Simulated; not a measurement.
System: propan-2-one, C3H6O, charge 0, multiplicity 1. 
Geometry from a B3LYP-D3(BJ)/def2-TZVP optimisation:
```
C
O 1 1.2088
C 1 1.5128 2 121.80
H 3 1.0873 1 110.09 2 0.36
H 3 1.0930 4 109.79 1 -121.49
H 3 1.0930 4 109.75 5 -117.13
C 1 1.5128 2 121.80 3 180.00
H 7 1.0873 1 110.09 2 0.36
H 7 1.0930 8 109.79 1 -121.49
H 7 1.0930 8 109.75 9 -117.13
```

CCSD(T) with the program in growing basis sets, 24 correlated electrons. Cores are frozen in the correlated levels unless marked. Open shells are spin-unrestricted. Spin-orbit coupling is left out. Non-relativistic. Costs are ratios of core time to the smallest set, on shared machines of one kind, and rough; they hold the program's checks for lower states.

```
basis    functions  cost over smallest  E(corr) (Eh)  electronic atomisation energy (kcal/mol)
-------  ---------  ------------------  ------------  ----------------------------------------
cc-pVDZ         86                  1×       -0.6592                                     909.9
cc-pVTZ        204                  9×       -0.8024                                     954.7
```

Formally CCSD grows as o²v⁴ and (T) as o³v⁴; with o = 12 and v going from 70 to 188 both grow 52-fold in the last step, while integrals and the mean field grow more slowly. That step adds 143.2 mEh of correlation energy and 44.8 kcal/mol to the atomisation energy.
